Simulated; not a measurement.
in.yaml

```yaml
crystal:
  periodic: [false, false, false]
  atoms:
    - {symbol: Ge, position_ang: [0.000000, 0.000000, 0.748837]}
    - {symbol: Mg, position_ang: [0.000000, 0.000000, -5.175600]}
    - {symbol: H, position_ang: [0.000000, 0.000000, 4.426762]}
basis:
  gaussian: {orbitals: 6-31G}
magnetization: {spin_polarized: false, initial_magnetization: 3}
correlation: {method: fic_mrcisd_q, electrons: outside_noble_gas, active_space: {window: {electrons: 6, orbitals: 5}}}
scf: {omitted_lower_state_checks: [cluster_reference]}
```

```sh
$ dft run in.yaml --threads 1 --pin off --events-out ev --progress --plain --max-ram 2393MiB
```

(1) What does the program do with this input?

Results:

(1) Stopped by an error. The input was made wrong on purpose (impossible active window), so the run isn't a sound calculation of what was asked.
```
these checks for a lower state are left out or cut short: cluster_reference
417 factors; integrals over basis functions are off by at most 5.8e-4 eV
mean field evaluation 1: about -61907.4658 eV, gradient 6.0e0 eV
mean field evaluation 2: about -61907.4681 eV, gradient 6.0e0 eV
mean field evaluation 4: about -61908.0869 eV, gradient 2.5e0 eV
mean field evaluation 8: about -61908.1305 eV, gradient 1.1e0 eV
mean field evaluation 16: about -61908.1540 eV, gradient 4.3e-7 eV
mean field evaluation 32: about -61908.1235 eV, gradient 2.9e-1 eV
mean field evaluation 64: about -61908.1534 eV, gradient 1.1e-1 eV
mean field evaluation 96: about -61908.0929 eV, gradient 1.6e-6 eV
mean field -61908.15398817 eV, -2275.0826962112 hartree, gradient 6.5e-6 eV, S^2 3.750000; 10 other end points of the search recorded, 0 dependent functions left out
reference -61908.15398817 eV, -2275.0826962112 hartree; 24, 21 occupied and 20, 23 virtual orbitals, 417 factors
Error: 6 electrons in 5 orbitals form no window around the highest filled level of the reference
```

The calculation behind this (3 atoms in its input) lasted 1.6 s of wall time on one thread of AMD EPYC 7B13. The host was shared with other jobs. The program was a development build.
